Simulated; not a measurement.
## Redistribution: C3H5F3 + C2H4ClF → C2H2F4 + C3H7Cl

Species: C3H5F3 (1,1,1-trifluoropropane) `CCC(F)(F)F`, singlet; C2H4ClF `FCCCl`, singlet; C2H2F4 (norflurane) `FCC(F)(F)F`, singlet; C3H7Cl (1-chloropropane) `CCCCl`, singlet. The partners trade CH3 for F; both sit on C, so the bond types are kept.

Shapes, held fixed at every level: PBE0-D4/def2-TZVP. Flexible molecules stand in one conformer, not always the lowest. Programs: an electronic-structure code. The zero-point and thermal change to 298 K, harmonic and unscaled (PBE0-D4/def2-TZVP), is -0.1 kJ/mol.

(1) Estimate ΔH(298 K) of this reaction.

Answers

(1) The highest level, CCSD(T)/CBS estimate, gives ΔH(298 K) = +20.1 kJ/mol; the levels span +18.6 to +21.0. The column of differences is taken from that level and isn't an error. No measured value is set beside it here. The CBS estimate extrapolates MP2 from def2-TZVPP and def2-QZVPP and adds CCSD(T) − MP2 in the triple-zeta set, cores frozen. Core time is wall time times threads, on shared x86 and Arm servers, and rough.

| level | kind | ΔH(298 K) (kJ/mol) | less CCSD(T)/CBS estimate | core time (sum over the molecules) |
| --- | --- | --- | --- | --- |
| PBE-D4/def2-TZVPP | GGA | +19.0 | -1.1 | 22 s |
| BHLYP-D4/def2-TZVPP | global hybrid | +20.5 | +0.4 | 24 s |
| r2SCAN0-D4/def2-TZVPP | global hybrid | +20.7 | +0.6 | 37 s |
| wB97M-V/def2-TZVPP | range-separated hybrid | +21.0 | +0.9 | 82 s |
| MP2/def2-TZVPP | perturbation theory | +18.8 | -1.3 | – |
| CCSD/def2-SVP | coupled cluster or CI | +18.6 | -1.5 | – |
| CCSD(T)/CBS estimate | coupled cluster or CI | +20.1 | 0.0 | 15 min |

Timing: 28 of the runs behind this (inputs of 8 to 11 atoms) took 0.75 s to 7.6 min of wall time each (median 5.8 s), on 2 to 4 threads of various AMD EPYC, Arm Neoverse and Intel Xeon processors (where recorded), plus one NVIDIA H100 GPU for 2 of the runs. Some hosts and some GPUs were shared with other jobs. The program was a development build.
